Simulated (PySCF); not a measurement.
# PF3 (phosphorus trifluoride): SCS-MP2/6-311+G(d,p)

Aim: the energy change on altering one bond length of PF3 (phosphorus trifluoride) at SCS-MP2/6-311+G**, from 2 runs. 

The calculation is run with PySCF 2.14.0.

3 further runs of the same task are left out: 3 set aside as unsound or not needed. Runs told in other sessions of the task aren't counted.

## 1. Starting point

The species is PF3 (4 atoms), meant as a singlet with charge 0. SMILES: `FP(F)F`. The shape is that of a PBE0-D4/def2-TZVP optimisation.

Bond lengths: F1–P2 1.572 Å, P2–F3 1.572 Å, P2–F4 1.572 Å. Angles: F1–P2–F3 97.6°, F1–P2–F4 97.6°, F3–P2–F4 97.6°.

## 2. A single-point energy at SCS-MP2/6-311+G(d,p)

Contents of calc.py:

```python
# FP(F)F
from pyscf import gto, mp

mol = gto.M(
    atom='''
F      0.834400    -0.663200     0.874500
P     -0.297500     0.314600     0.392300
F     -1.061900    -0.696500    -0.536900
F      0.525000     1.045200    -0.730000
''',
    max_memory=1860,
    basis='6-311+g**',
    verbose=3,
    spin=0,
)

hf = mol.RHF()
hf.conv_tol = 1e-10
hf.kernel()
if not hf.converged:
    hf = hf.newton().run(hf.mo_coeff, hf.mo_occ)

pt = mp.MP2(hf, frozen=8).run()
e_final = hf.e_tot + 1.2 * pt.e_corr_os + pt.e_corr_ss / 3
print('E(%s) = %.9f' % ('SCS-MP2', e_final))
```

The run is started by

```bash
OMP_NUM_THREADS=1 python calc.py
```

Log:

```text
converged SCF energy = -639.229960175374
E(RMP2) = -639.963139525777  E_corr = -0.733179350402999
E(SCS-RMP2) = -639.93660741558  E_corr = -0.706647240206334
E(SCS-MP2) = -639.936607416
```

It took 1.9 s on 1 thread of Arm Neoverse V2, shared host; peak memory 0.24 GiB.

## 3. The distorted shape

Contents of job.py:

```python
from pyscf import gto, mp

system = gto.M(
    atom=[
    ('F', (0.423128, -1.028519, 1.435680)),
    ('P', (-0.708772, -0.050719, 0.953480)),
    ('F', (-1.473172, -1.061819, 0.024280)),
    ('F', (0.525000, 1.045200, -0.730000)),
],
    basis='6-311+g**',
    verbose=3,
    spin=0,
    charge=0,
    max_memory=1860,
)

mf = system.RHF()
mf.conv_tol = 1e-10
mf.kernel()
if not mf.converged:
    mf = mf.newton().run(mf.mo_coeff, mf.mo_occ)

pt = mp.MP2(mf, frozen=8).run()
energy = mf.e_tot + 1.2 * pt.e_corr_os + pt.e_corr_ss / 3
print('Final energy', energy)
```

The run is started by

```bash
OMP_NUM_THREADS=1 python job.py
```

Log:

```text
converged SCF energy = -639.103944041892
E(RMP2) = -639.866652238376  E_corr = -0.762708196484012
E(SCS-RMP2) = -639.840405135526  E_corr = -0.736461093634504
Final energy -639.8404051355263
```

Wall time 2 s (1 thread of Arm Neoverse V2, shared host); peak memory 0.24 GiB.

## 4. What came out

Level: SCS-MP2/6-311+G**, 8 core orbitals frozen.

```
                                                         quantity          value
                                        first shape: total energy  -639.93661 Eh
                first shape: dipole moment (Hartree–Fock density)         1.65 D
                 first shape: HOMO energy (Hartree–Fock orbitals)      -12.94 eV
                 first shape: LUMO energy (Hartree–Fock orbitals)        1.69 eV
               first shape: HOMO–LUMO gap (Hartree–Fock orbitals)       14.63 eV
         first shape: correlation energy (8 core orbitals frozen)     -706.6 mEh
                                    distorted shape: total energy  -639.84041 Eh
            distorted shape: dipole moment (Hartree–Fock density)         6.20 D
             distorted shape: HOMO energy (Hartree–Fock orbitals)      -13.11 eV
             distorted shape: LUMO energy (Hartree–Fock orbitals)       -0.83 eV
           distorted shape: HOMO–LUMO gap (Hartree–Fock orbitals)       12.28 eV
     distorted shape: correlation energy (8 core orbitals frozen)     -736.5 mEh
energy change with the P2–F4 bond stretched from 1.572 to 2.357 Å       2.618 eV
```

In words: With the P2–F4 bond stretched from 1.572 to 2.357 Å the energy rises by 2.62 eV (253 kJ/mol). The first shape isn't relaxed at this level, so the change isn't measured from a minimum. Mulliken charges (first shape) of the mean-field density run from -0.30 on F3 to +0.90 on P2; in a basis this large or diffuse they mean little. Mulliken charges (distorted shape) of the mean-field density run from -0.64 on F4 to +1.04 on P2; in a basis this large or diffuse they mean little.
